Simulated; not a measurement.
C3H5ClO can be A, `C=C(Cl)OC`, or B, `CC1(Cl)CO1`.

Gas-phase electronic energies from the program, PBE0-D4/def2-TZVP geometries. CCSD(T)/CBS adds triple-zeta CCSD(T) − MP2 to the extrapolated MP2 energy (def2 sets, frozen cores). DFT in def2-TZVPP. Each species was taken in one conformer, which may not be the lowest.

(1) Which isomer does CCSD(T)/CBS put lower? Give the gap. (Estimate.)

(2) Give E(B) − E(A) in kJ/mol with PBE-D4, ωB97M-V, PBE0-D4, MP2/def2-TZVPP, HF/def2-TZVPP, CCSD/def2-TZVPP, B2PLYP. (Best estimate.)

Largest T1 diagnostic: 0.011.

Answers

(1) The program gave: B, by 5.3 kJ/mol.

(2) The program gave: PBE-D4 -8.1, ωB97M-V -7.7, PBE0-D4 -12.9, MP2/def2-TZVPP -13.9, HF/def2-TZVPP 8.3, CCSD/def2-TZVPP -5.9, B2PLYP 1.1. The order is the other way round with HF/def2-TZVPP, B2PLYP.

From PBE to PBE0 (25 % exact exchange), in def2-TZVPP and without D4, E(B) − E(A) moves by −4.9 kJ/mol. In def2-TZVPP, CCSD(T) changes the Hartree–Fock value by −13.8 kJ/mol (the triples alone add +0.4 kJ/mol) and MP2 changes it by −22.2 kJ/mol.

Wall times of runs on species here (10 atoms): PBE-D4/def2-TZVPP single point (2 runs), 1.9 to 2.3 s each; PBE0-D4/def2-TZVP vibrational analysis, 2.1 min. They ran on 4 threads of Arm Neoverse V1 or Arm Neoverse V2. The hosts were shared, and the program was a development build.
